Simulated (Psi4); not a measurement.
# C3H4O (methylketene): a chain of runs

We compute a structure relaxation (HF/aug-cc-pVDZ), then the harmonic vibrations of C3H4O (methylketene). 

The results are computed with Psi4 1.11.

### Step 1. The system as given

C3H4O has 8 atoms, charge 0, and is taken as a singlet. As SMILES, `CC=C=O`. All atoms were displaced at random from a relaxed shape. The run starts from this shape.

Bond lengths: C1–C2 1.542 Å, C2–C3 1.265 Å, C3–O4 1.217 Å, C1–H5 1.141 Å, C1–H6 1.083 Å, C1–H7 0.999 Å, C2–H8 1.069 Å. Angles: C1–C2–C3 122.2°, C2–C3–O4 174.6°, C1–C2–H8 121.1°, C3–C2–H8 116.4°, C2–C1–H5 117.9°, C2–C1–H6 104.8°, C2–C1–H7 115.8°, H5–C1–H6 107.5°, H5–C1–H7 106.3°, H6–C1–H7 103.2°.

### Step 2. A geometry optimisation at HF/aug-cc-pVDZ (density fitting) (run 1)

File c3h4o.xyz:

```xyz
8
C3H4O
C     -0.491605     0.798509    -0.186039
C     -0.029498    -0.576474     0.336891
C      1.137168    -1.019208     0.130719
O      2.271597    -1.362430    -0.147302
H     -1.360794     0.823912    -0.924690
H     -0.800442     1.341747     0.698231
H      0.222684     1.379357    -0.572933
H     -0.713890    -1.243429     0.816432
```

File calc.py:

```python
import psi4

psi4.set_memory('1600 MB')
psi4.set_num_threads(1)
psi4.core.set_output_file('output.dat', False)

with open('c3h4o.xyz') as f:
    atoms = ''.join(f.readlines()[2:])
mol = psi4.geometry('0 1\n' + atoms + 'symmetry c1')

psi4.set_options({
    'geom_maxiter': 60,
})

e_tot = psi4.optimize('scf/aug-cc-pVDZ', molecule=mol)
print(f'total energy {e_tot:.8f} hartree = {e_tot * 27.211386:.5f} eV')
print(mol.to_string(dtype='xyz', units='Angstrom'))
```

Launch:

```bash
$ python calc.py
```

output.dat:

```text
[...]
  Running in c1 symmetry.
[...]
  Nuclear repulsion =  101.957107879928955
[...]
  Multiplicity = 1
[...]
  Nalpha       = 15
  Nbeta        = 15
[...]
    Number of basis functions: 128
[...]
   @DF-RHF iter   1:  -190.63841501952808   -8.65415e-01   3.73190e-03 ADIIS/DIIS
[...]
   @DF-RHF iter   9:  -190.78600856165411   -5.85487e-12   4.04875e-09 DIIS
[...]
    Orbital Energies [Eh]
    ---------------------
    Doubly Occupied:
       1A    -20.630762     2A    -11.378072     3A    -11.250617
       4A    -11.243606     5A     -1.483244     6A     -1.083415
       7A     -0.933488     8A     -0.748696     9A     -0.683727
      10A     -0.646475    11A     -0.623557    12A     -0.577582
      13A     -0.556918    14A     -0.532881    15A     -0.343038
[...]
  @DF-RHF Final Energy:  -190.78600856165411
   => Energetics <=
    Nuclear Repulsion Energy =            102.8775332676391372
    One-Electron Energy =                -461.8949254275962630
    Two-Electron Energy =                 168.2313835983030117
    Total Energy =                       -190.7860085616541141
[...]
 Multipole Moments:
 ------------------------------------------------------------------------------------
     Multipole            Electronic (a.u.)      Nuclear  (a.u.)        Total (a.u.)
 ------------------------------------------------------------------------------------
 L = 1.  Multiply by 2.5417464519 to convert [e a0] to [Debye]
 Dipole X            :          4.4251028           -5.1538244           -0.7287215
 Dipole Y            :         -3.6841865            4.0341828            0.3499963
 Dipole Z            :          0.1368167           -0.0526602            0.0841565
 Magnitude           :                                                    0.8127821
[...]
  -Total Gradient:
     Atom            X                  Y                   Z
    ------   -----------------  -----------------  -----------------
       1       -0.000049745997     0.000118898157    -0.000013956758
       2        0.000155476190     0.000007123095    -0.000006739664
       3       -0.000183372651    -0.000018206204     0.000022836208
       4        0.000085320753     0.000002876872    -0.000007517939
       5        0.000002770110    -0.000037005033    -0.000002675944
       6        0.000034954256    -0.000035104469    -0.000009893618
       7       -0.000018278252    -0.000033346755     0.000024610092
       8       -0.000027124406    -0.000005235661    -0.000006662377
[...]
    Final optimized geometry and variables:
    Molecular point group: c1
    Full point group: C1
    Geometry (in Angstrom), charge = 0, multiplicity = 1:
    C           -1.236449612824     1.328031257687    -0.162612888145
    C           -0.768217444284    -0.045715871540     0.261996611134
    C            0.448860645075    -0.485052970085     0.060141556447
    O            1.514113033962    -0.869562780171    -0.116180124911
    H           -2.067226872779     1.253927220383    -0.864828486875
    H           -1.570046321610     1.906934294843     0.698937468730
    H           -0.435932959285     1.883407126388    -0.648979175748
    H           -1.432146046149    -0.736543298820     0.759292913111
[...]
```

Standard output:

```text
Some dependencies such as QCElemental have not yet finished migration to pydantic v2. If issues are encountered please downgrade pydantic or upgrade QCElemental as appropriate
	Previous geometry is closer to target in internal coordinates, so using that one.

	Best geometry has RMS(Delta(q)) = 2.23e-03

	The following linear bends have been detected:
 L(2,3,4), missing.
	 l(2,3,4), missing.

AlgError: Exception created. Mesg: New linear angles
AlgError: Linear bends detected.
 L(2,3,4)
 l(2,3,4)
 Caught AlgError exception

 Erasing history.

	Previous geometry is closer to target in internal coordinates, so using that one.

	Best geometry has RMS(Delta(q)) = 1.70e-03

	Energy has increased in a minimization.
	Energy ratio indicates iffy step.
	Intrafrag trust radius decreased to  0.125.
	Energy has increased in a minimization.
	Energy ratio indicates iffy step.
	Intrafrag trust radius decreased to 0.0938.
	Previous geometry is closer to target in internal coordinates, so using that one.

	Best geometry has RMS(Delta(q)) = 1.77e-04

	Previous geometry is closer to target in internal coordinates, so using that one.

	Best geometry has RMS(Delta(q)) = 1.03e-08

Optimizer: Optimization complete!
total energy -190.78600856 hartree = -5191.55172 eV
8
0 1 C3H4O
C                    -1.236449612824     1.328031257687    -0.162612888145
C                    -0.768217444284    -0.045715871540     0.261996611134
C                     0.448860645075    -0.485052970085     0.060141556447
O                     1.514113033962    -0.869562780171    -0.116180124911
H                    -2.067226872779     1.253927220383    -0.864828486875
H                    -1.570046321610     1.906934294843     0.698937468730
H                    -0.435932959285     1.883407126388    -0.648979175748
H                    -1.432146046149    -0.736543298820     0.759292913111
```

It took 41 s on 1 thread of Intel Xeon Platinum 8259CL at 2.50GHz (Skylake/Cascade Lake), shared host; peak memory 0.32 GiB.

The path in brief:

```tsv
step	energy from the first frame kept (eV)	largest force (eV/Å)
0	0.0000	9.1183
1	-0.6512	1.3838
2	-0.6298	0.5466
3	-0.6554	0.3373
4	-0.6401	1.4585
5	-0.6643	0.5958
6	-0.6666	0.0952
7	-0.6672	0.0685
8	-0.6675	0.0521
9	-0.6675	0.0500
10	-0.6676	0.0333
11	-0.6676	0.0095
```

After the run. Bond lengths: C1–C2 1.512 Å, C2–C3 1.310 Å, C3–O4 1.146 Å, C1–H5 1.090 Å, C1–H6 1.090 Å, C1–H7 1.089 Å, C2–H8 1.080 Å. Angles: C1–C2–C3 123.3°, C2–C3–O4 180.0°, C1–C2–H8 121.4°, C3–C2–H8 115.3°, C2–C1–H5 110.8°, C2–C1–H6 110.8°, C2–C1–H7 111.2°, H5–C1–H6 108.2°, H5–C1–H7 107.9°, H6–C1–H7 107.9°.

### Step 3. Vibrational wavenumbers at HF/aug-cc-pVDZ (density fitting) (run 2)

File job.in:

```
memory 1600 MB

molecule mol {
  0 1
  C     -0.503693     0.809730    -0.144051
  C     -0.035461    -0.564017     0.280558
  C      1.181617    -1.003354     0.078703
  O      2.246870    -1.387864    -0.097618
  H     -1.334470     0.735626    -0.846267
  H     -0.837290     1.388634     0.717499
  H      0.296824     1.365106    -0.630417
  H     -0.699389    -1.254844     0.777855
  symmetry c1
}

set globals {
  basis                      aug-cc-pVDZ
  t                          298.15
  rotational_symmetry_number 1
}

e, wfn = frequencies('hf', return_wfn=True)
```

Launch:

```bash
$ psi4 job.in job.out -n 1
```

job.out:

```text
[...]
  Running in c1 symmetry.
[...]
  Nuclear repulsion =  102.877525715641184
[...]
  Multiplicity = 1
[...]
  Nalpha       = 15
  Nbeta        = 15
[...]
    Number of basis functions: 128
[...]
   @DF-RHF iter   1:  -190.66153765003634   -7.79806e-01   3.74656e-03 DIIS/ADIIS
[...]
  -Total Gradient:
     Atom            X                  Y                   Z
    ------   -----------------  -----------------  -----------------
       1       -0.000049680847     0.000118544732    -0.000013880745
       2        0.000155281606     0.000007055657    -0.000006791151
       3       -0.000184427017    -0.000017870343     0.000022945874
       4        0.000086257488     0.000002534223    -0.000007620062
       5        0.000002768667    -0.000037045461    -0.000002680136
       6        0.000034909764    -0.000034895651    -0.000009819164
       7       -0.000018188645    -0.000033291055     0.000024603855
       8       -0.000026921012    -0.000005032102    -0.000006758471
[...]
   @DF-RHF iter  13:  -190.78600856149512   -4.06430e-12   2.90871e-09 DIIS
[...]
    Orbital Energies [Eh]
    ---------------------
    Doubly Occupied:
       1A    -20.630762     2A    -11.378072     3A    -11.250617
       4A    -11.243606     5A     -1.483244     6A     -1.083415
       7A     -0.933488     8A     -0.748696     9A     -0.683727
      10A     -0.646474    11A     -0.623557    12A     -0.577582
      13A     -0.556918    14A     -0.532881    15A     -0.343038
[...]
  @DF-RHF Final Energy:  -190.78600856149512
   => Energetics <=
    Nuclear Repulsion Energy =            102.8775257156411840
    One-Electron Energy =                -461.8949126193034544
    Two-Electron Energy =                 168.2313783421671474
    Total Energy =                       -190.7860085614951231
[...]
 Multipole Moments:
 ------------------------------------------------------------------------------------
     Multipole            Electronic (a.u.)      Nuclear  (a.u.)        Total (a.u.)
 ------------------------------------------------------------------------------------
 L = 1.  Multiply by 2.5417464519 to convert [e a0] to [Debye]
 Dipole X            :          4.4251003           -5.1538237           -0.7287235
 Dipole Y            :         -3.6841866            4.0341839            0.3499973
 Dipole Z            :          0.1368170           -0.0526600            0.0841570
 Magnitude           :                                                    0.8127844
[...]
  ==> Harmonic Vibrational Analysis <==
[...]
  Freq [cm^-1]                 159.7476            232.2861            571.6999
[...]
  IR activ [km/mol]             0.0202              3.8629             16.3763
[...]
  Freq [cm^-1]                 631.8736            705.7866            953.7050
[...]
  IR activ [km/mol]            55.4184              6.9854              4.4902
[...]
  Freq [cm^-1]                1137.3251           1171.4922           1231.4849
[...]
  IR activ [km/mol]             2.1925              6.7444              0.9693
[...]
  Freq [cm^-1]                1513.7986           1535.0532           1573.7168
[...]
  IR activ [km/mol]            19.2015              1.1154              5.6083
[...]
  Freq [cm^-1]                1609.9194           2330.6215           3171.7549
[...]
  IR activ [km/mol]             3.6828            1105.1447            44.7584
[...]
  Freq [cm^-1]                3232.2626           3253.4720           3357.1606
[...]
  IR activ [km/mol]            28.4668             27.4714              6.6060
[...]
  Total E_0, Enthalpy at 0 [K]                                                         -190.72136975 [Eh]
[...]
  Total H, Enthalpy at  298.15 [K]                                                     -190.71590996 [Eh]
[...]
  Total G, Gibbs energy at  298.15 [K]                                                 -190.74796780 [Eh]
[...]
```

Standard output:

```text
Warning: used thermodynamics relations inappropriate for low-frequency modes: ['159.7476' '232.2861' '571.6999']
```

Run time: 3 min. Hardware: 1 thread of Intel Xeon Platinum 8259CL at 2.50GHz (Skylake/Cascade Lake), shared host; peak memory 0.44 GiB.

### Step 4. Summary of results

| quantity | value |
| --- | --- |
| run 1, HF/aug-cc-pVDZ: total energy at the end | -190.78601 Eh |
| run 1, HF/aug-cc-pVDZ: dipole moment | 2.07 D |
| run 1, HF/aug-cc-pVDZ: HOMO energy | -9.33 eV |
| run 1, HF/aug-cc-pVDZ: LUMO energy | 0.89 eV |
| run 1, HF/aug-cc-pVDZ: HOMO–LUMO gap | 10.22 eV |
| run 2, HF/aug-cc-pVDZ: lowest harmonic wavenumber | 160 cm⁻¹ |
| run 2, HF/aug-cc-pVDZ: highest harmonic wavenumber | 3357 cm⁻¹ |
| run 2, HF/aug-cc-pVDZ: zero-point energy | 169.7 kJ/mol |
| run 2, HF/aug-cc-pVDZ: ideal-gas entropy at 298.15 K (symmetry number 1 as used) | 67.5 cal/(mol K) |

The optimisation (run 1, HF/aug-cc-pVDZ) took 12 steps and changed the energy by -0.668 eV. All 18 modes (run 2, HF/aug-cc-pVDZ) are real, so the shape is a minimum at this level.
